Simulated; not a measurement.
C4H8ClF, SMILES CCC(C)(F)Cl, a single point from an input written key by key

With the DFT code, driven from Python.

`input.yaml`
```yaml
crystal:
  periodic: [false, false, false]
  atoms:
    - { symbol: C, position_ang: [1.4658, 0.6067, -0.5083] }
    - { symbol: C, position_ang: [0.8114, -0.578, 0.1882] }
    - { symbol: C, position_ang: [-0.5977, -0.3309, 0.7358] }
    - { symbol: C, position_ang: [-1.6062, 0.0664, -0.3317] }
    - { symbol: F, position_ang: [-1.0284, -1.5047, 1.2871] }
    - { symbol: Cl, position_ang: [-0.5812, 0.8994, 2.0316] }
    - { symbol: H, position_ang: [0.8952, 0.9195, -1.3875] }
    - { symbol: H, position_ang: [1.5706, 1.465, 0.1614] }
    - { symbol: H, position_ang: [2.4688, 0.3289, -0.849] }
    - { symbol: H, position_ang: [0.772, -1.4205, -0.5141] }
    - { symbol: H, position_ang: [1.4601, -0.9159, 1.0064] }
    - { symbol: H, position_ang: [-1.6277, -0.6797, -1.1334] }
    - { symbol: H, position_ang: [-1.3847, 1.0424, -0.7743] }
    - { symbol: H, position_ang: [-2.6179, 0.1015, 0.0879] }
basis:
  gaussian: { orbitals: def2-SVP, nuclear_model: point }
hamiltonian:
  xc: hf
```

Run as a notebook:

**Cell 1**
```python
import dft as az

session = az.Session.from_deck('input.yaml')
rep = session.plan(threads=1).execute().report

for key in ('converged', 'free_energy_ev', 'reference_energy_ev', 'n_frozen', 'n_occupied', 'n_virtual'):
    print(f'{key:22s} {rep[key]}')
symbols = ['C', 'C', 'C', 'C', 'F', 'Cl', 'H', 'H', 'H', 'H', 'H', 'H', 'H', 'H']
```
Output:
```text
converged              True
free_energy_ev         -19448.95474485767
reference_energy_ev    -19448.95474485767
n_frozen               0
n_occupied             [29, 29]
n_virtual              [99, 99]
```

What to keep in mind:
- These settings explore the input space; basis and method may be short of convergence.
- The geometry is a force-field or estimated start, not a minimum of this method, and the basis set is short of its limit.
- Wall time of the script: 1.4 s on 1 thread of Intel(R) Xeon(R) Platinum 8488C (Sapphire Rapids), on a shared host, peak memory 0.3 GiB.

(Lines on the test bed's own set-up are left out of the output.)
